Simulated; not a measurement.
System: antiferromagnetic (type II) rock-salt NiO. Method: PBEsol-D3(BJ) (plane waves, PAW).

Settings: plane-wave cutoff 520 eV, 14×14×14 k mesh, Fermi–Dirac smearing 0.01 eV, spin-polarised with opposed moments, scalar-relativistic PAW data made under PBE.

Properties against volume:

Shape and atoms are relaxed at each volume. c is the hexagonal axis, along the body diagonal of the rock-salt cube, of the cell that ignores the magnetic order; the magnetic repeat along it is twice as long.

| V (Å³/atom) | P (GPa) | direct gap at Γ (eV) | smallest gap on the k mesh (eV) | c (Å) |
|---|---|---|---|---|
| 8.318 | 9.26 | 2.428 | 0.742 | 6.958 |
| 8.491 | 4.50 | 2.376 | 0.740 | 7.013 |
| 8.664 | 0.00 | 2.327 | 0.738 | 7.066 |
| 8.838 | -4.48 | 2.279 | 0.735 | 7.117 |
| 9.011 | -8.80 | 2.234 | 0.732 | 7.167 |

The fundamental gap (0.74 eV at the equilibrium volume, with added k points) lies elsewhere than Γ–Γ.

Note: without U or exact exchange, gaps and moments of open d shells tend to come out too small.

The program is a first-principles code.
